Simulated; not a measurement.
C5H7F can be A, `C=C=C(F)CC`, or B, `CC1=C(F)CC1`.

Isolated molecules relaxed with PBE0-D4/def2-TZVP; ΔE leaves out vibrations. CCSD(T)/CBS adds triple-zeta CCSD(T) − MP2 to the extrapolated MP2 energy (def2 sets, frozen cores). DFT in def2-TZVPP. B3LYP here is the variant with VWN-RPA as its local correlation; programs differ in this. Each species was taken in one conformer, which may not be the lowest.

(1) Which isomer does CCSD(T)/CBS put lower? Give the gap. (Estimate.)

(2) Give E(B) − E(A) in kcal/mol with r2SCAN-D4, CCSD/def2-TZVPP, MP2/def2-TZVPP, CCSD(T)/def2-TZVPP, HF/def2-TZVPP, B3LYP, B2PLYP. (An estimate is asked.)

Largest T1 diagnostic: 0.012.

Results:

(1) The calculation gave: B, by 11.0 kcal/mol.

(2) Computed: r2SCAN-D4 -10.1, CCSD/def2-TZVPP -11.1, MP2/def2-TZVPP -14.2, CCSD(T)/def2-TZVPP -11.0, HF/def2-TZVPP -8.5, B3LYP -6.7, B2PLYP -9.0. None reverses the order clearly.

In def2-TZVPP, CCSD(T) changes the Hartree–Fock value by −2.5 kcal/mol (the triples alone add +0.1 kcal/mol) and MP2 changes it by −5.7 kcal/mol. From PBE to PBE0 (25 % exact exchange), in def2-TZVPP and without D4, E(B) − E(A) moves by −2.8 kcal/mol.

Wall times of runs on species here (13 atoms): PBE0-D4/def2-TZVPP single point (2 runs), 3.1 to 3.5 s each; CCSD(T)/def2-TZVPP single point (2 runs), 5.1 to 6.1 min each. They ran on 4 threads of Arm Neoverse V1. The hosts were shared with other jobs. The program was a development build.
